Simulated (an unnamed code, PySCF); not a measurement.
Wanted: the gas-phase enthalpy of formation of C=CCC#N at 298 K. Reaction (SMILES): C=CCC#N + 3 C (CH4) → C#N (CHN) [formonitrile] + C=C (C2H4) [ethene] + 2 CC (C2H6); bond separation energy.

Structures are relaxed separately at B3LYP-D3(BJ)/def2-TZVP in the unnamed code, one conformer each, not searched for the lowest. Correlated levels leave the core frozen unless marked. Open shells are spin-unrestricted. No spin-orbit coupling. Non-relativistic. CBS marks a two-point X^-3 extrapolation of the correlation energy; Hartree-Fock from the larger set. [CCSD(T)-MP2]/basis is that difference in the basis named. Thermal terms are rigid-rotor harmonic-oscillator values from B3LYP-D3(BJ) frequencies (PySCF) at 298.15 K and 1 atm. 1 Eh = 627.5095 kcal/mol. PBE is always shown; the other two functionals were drawn at random. The atomisation route leaves out scalar relativity and anharmonic zero-point terms, the atoms' spin-orbit terms, and in the frozen-core level the core correlation. Atomic data: G2/97 table in ASE.

Tabulated enthalpies of formation of the partners: C#N (CHN) 30.9 kcal/mol, ATcT 1.112; C (CH4) -17.8 kcal/mol, ATcT 1.112; C=C (C2H4) 12.6 kcal/mol, ATcT 1.112; CC (C2H6) -20.0 kcal/mol, ATcT 1.112. G2/97 and CRC values are older and not checked against later work.

```
level                                                       computed ΔH of the reaction (kcal/mol)  ΔHf by atomisation and measured atoms (kcal/mol)
----------------------------------------------------------  --------------------------------------  ------------------------------------------------
PBE/def2-TZVPD (unnamed code)                                                                       18.0                                               9.8
B3LYP-D3(BJ)/def2-TZVPD (unnamed code + dftd3)                                                      17.9                                              37.8
wB97X-V/def2-TZVPD (unnamed code)                                                                   16.8                                              42.1
RI-MP2/CBS(cc-pVTZ,cc-pVQZ)+[CCSD(T)-MP2]/cc-pVTZ (unnamed code)                                    16.3                                              43.5
```

**Question.** Derive ΔHf from the reaction at each level, and compare how far the levels part by the two routes.

**Answer.** 
The partners sum to 56.9 kcal/mol (products minus other reactants), so ΔHf = (56.9 - ΔH):
- PBE/def2-TZVPD: 38.9; errors +0.7 by the reaction, -28.4 by atomisation
- B3LYP-D3(BJ)/def2-TZVPD: 39.0; errors +0.8 by the reaction, -0.4 by atomisation
- wB97X-V/def2-TZVPD: 40.1; errors +1.9 by the reaction, +3.9 by atomisation
- RI-MP2/CBS(cc-pVTZ,cc-pVQZ)+[CCSD(T)-MP2]/cc-pVTZ: 40.6; errors +2.4 by the reaction, +5.3 by atomisation
All levels span 1.7 kcal/mol by the reaction and 33.7 by atomisation; without PBE they span 1.6 and 5.7. The errors are against the measured 38.2 kcal/mol (CRC Handbook).
